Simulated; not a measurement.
# AlNH2Cl (SMILES [NH2][Al][Cl]) at UB3LYP/6-31G(d) (Cartesian functions)

What is the vertical doublet–quartet gap of AlNH2Cl at UB3LYP/6-31G* (Cartesian functions)? 

The calculation is run with an electronic-structure code.

71 further runs of the same task are left out: 71 set aside as unsound or not needed.

## Step 1: Starting point

AlNH2Cl has 5 atoms, charge 0, and is taken as a doublet. As SMILES, `[NH2][Al][Cl]`. Geometry: relaxed at PBE0-D4/def2-TZVP. This is one conformer, not always the lowest.

Bond lengths: N1–Al2 1.765 Å, Al2–Cl3 2.116 Å, N1–H4 1.007 Å, N1–H5 1.009 Å. Angles: N1–Al2–Cl3 116.7°, Al2–N1–H4 124.9°, Al2–N1–H5 124.1°, H4–N1–H5 111.0°.

## Step 2: A single-point energy at UB3LYP/6-31G(d) (Cartesian functions)

File in.yaml:

```yaml
crystal:
  periodic: [false, false, false]
  atoms:
    - {symbol: N, position_ang: [-0.549400, 0.461700, -0.232000]}
    - {symbol: Al, position_ang: [0.402600, -0.291600, 1.049100]}
    - {symbol: Cl, position_ang: [1.907000, -1.649700, 0.440800]}
    - {symbol: H, position_ang: [-1.293600, 1.123300, -0.083500]}
    - {symbol: H, position_ang: [-0.416600, 0.282700, -1.215900]}
basis:
  gaussian:
    orbitals: "6-31G*"
hamiltonian:
  xc: {name: B3LYP}
magnetization:
  spin_polarized: true
  initial_magnetization: 1
accuracy: high
output:
  orbitals: {seedname: orbitals}
```

Command:

```
dft run in.yaml --threads 1 --pin off --max-ram 3480MiB --events-out events.jsonl --progress --plain --runs-dir runs
```

The log of the run:

```text
Warning: RAYON_NUM_THREADS=1 ignored (pool sized by the plan → 1); use --threads N
Functional definition: B3LYP
  name "B3LYP"
  parameter a0 = 0.2
  parameter ax = 0.72
  parameter ac = 0.81
  exchange = (1 - a0 - ax)*slater_x + ax*b88_x + a0*exact_x
  correlation = (1 - ac)*vwn_rpa_c + ac*lyp_c
1129 factors; integrals over basis functions are off by at most 1.0e-8 eV
mean field evaluation 1: about -20636.1198 eV, gradient 4.3e1 eV
mean field evaluation 2: about -20602.2573 eV, gradient 7.8e1 eV
mean field evaluation 4: about -20643.6111 eV, gradient 5.4e0 eV
mean field evaluation 8: about -20643.8410 eV, gradient 9.1e-2 eV
mean field evaluation 16: about -20643.8411 eV, gradient 4.6e-5 eV
mean field -20643.84105074 eV, -758.6471657165 hartree, gradient 5.0e-8 eV, S^2 0.751573; 0 other end points of the search recorded, 0 dependent functions left out
reference -20643.84108467 eV, -758.6471669637 hartree; 20, 19 occupied and 37, 38 virtual orbitals, 1129 factors
Total energy: -20643.84108467 eV, -758.6471669637 hartree
```

Run time: 11 s. Hardware: 1 thread of Arm Neoverse N1, shared host; peak memory 0.22 GiB.

## Step 3: The quartet

File in.yaml:

```yaml
crystal:
  periodic: [false, false, false]
  atoms:
    - symbol: "N"
      position_ang: [-0.549400, 0.461700, -0.232000]
    - symbol: Al
      position_ang: [0.402600, -0.291600, 1.049100]
    - symbol: Cl
      position_ang: [1.907000, -1.649700, 0.440800]
    - symbol: H
      position_ang: [-1.293600, 1.123300, -0.083500]
    - symbol: H
      position_ang: [-0.416600, 0.282700, -1.215900]
basis:
  gaussian:
    orbitals: "6-31G*"
magnetization:
  spin_polarized: true
  initial_magnetization: 3
hamiltonian:
  xc: {name: B3LYP}
accuracy: high
output:
  orbitals: {seedname: orbitals}
```

Command:

```
dft run in.yaml --threads 1 --pin off --max-ram 3480MiB --events-out events.jsonl --progress --plain --runs-dir runs
```

The log of the run:

```text
Warning: RAYON_NUM_THREADS=1 ignored (pool sized by the plan → 1); use --threads N
Functional definition: B3LYP
  name "B3LYP"
  parameter a0 = 0.2
  parameter ax = 0.72
  parameter ac = 0.81
  exchange = (1 - a0 - ax)*slater_x + ax*b88_x + a0*exact_x
  correlation = (1 - ac)*vwn_rpa_c + ac*lyp_c
1129 factors; integrals over basis functions are off by at most 1.0e-8 eV
mean field evaluation 1: about -20628.2257 eV, gradient 4.4e1 eV
mean field evaluation 2: about -20577.3435 eV, gradient 9.1e1 eV
mean field evaluation 4: about -20635.3914 eV, gradient 2.2e1 eV
mean field evaluation 8: about -20638.5554 eV, gradient 1.4e0 eV
mean field evaluation 16: about -20638.6433 eV, gradient 2.7e-3 eV
mean field evaluation 32: about -20638.6433 eV, gradient 3.1e-8 eV
mean field -20638.64329324 eV, -758.4561516517 hartree, gradient 3.1e-8 eV, S^2 3.754014; 5 other end points of the search recorded, 0 dependent functions left out
reference -20638.64332708 eV, -758.4561528951 hartree; 21, 18 occupied and 36, 39 virtual orbitals, 1129 factors
Total energy: -20638.64332708 eV, -758.4561528951 hartree
```

It took 16 s on 1 thread of Arm Neoverse N1, shared host; peak memory 0.22 GiB.

## Step 4: Results

Level: UB3LYP/6-31G* (Cartesian functions).

| quantity | value |
| --- | --- |
| doublet: total energy | -758.64717 Eh |
| doublet: HOMO energy (highest over α and β) | -5.83 eV |
| doublet: LUMO energy (lowest over α and β) | -2.94 eV |
| doublet: ⟨S²⟩ | 0.752 |
| quartet: total energy | -758.45615 Eh |
| quartet: HOMO energy (highest over α and β) | -2.54 eV |
| quartet: ⟨S²⟩ | 3.754 |
| vertical energy of the quartet above the doublet | 5.198 eV |

In words: At this shape the quartet lies 5.20 eV (502 kJ/mol) above the doublet.
